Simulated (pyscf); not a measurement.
H₃C–SnH₃ + H₂S -> H₃C–SnH₂–SH + H₂, a four-centre exchange (singlet surface; H–Sn, H–S broken, S–Sn, H–H formed). PySCF, gas phase, ωB97X-D3(BJ)/def2-SVP geometries. Energies in kcal/mol from the separated reactants.

Small-basis levels: PySCF, no dispersion term, spherical d functions. 

### Question
In single points BP86/6-31G*+LANL2DZ puts the saddle at 35.8 kcal/mol and the reaction energy at -10.3 kcal/mol. Should these be trusted to within a few kcal/mol? Compare with ωB97M-D3(BJ)/def2-TZVP.

### Answer
ωB97M-D3(BJ)/def2-TZVP gives ΔE‡ = 40.3 kcal/mol and ΔE = -9.1 kcal/mol. BP86/6-31G*+LANL2DZ lies 4.5 kcal/mol under it in the barrier and 1.2 kcal/mol under it in the reaction energy, so on this step it does not hold to within 3.0 kcal/mol. ωB97M-D3(BJ)/def2-TZVP has limits of its own. This is the saddle that the search found; another between the same sides may lie lower. Tin carries the def2 core potential at the def2 levels and the LANL2DZ one at the BP86 level, without spin-orbit coupling.
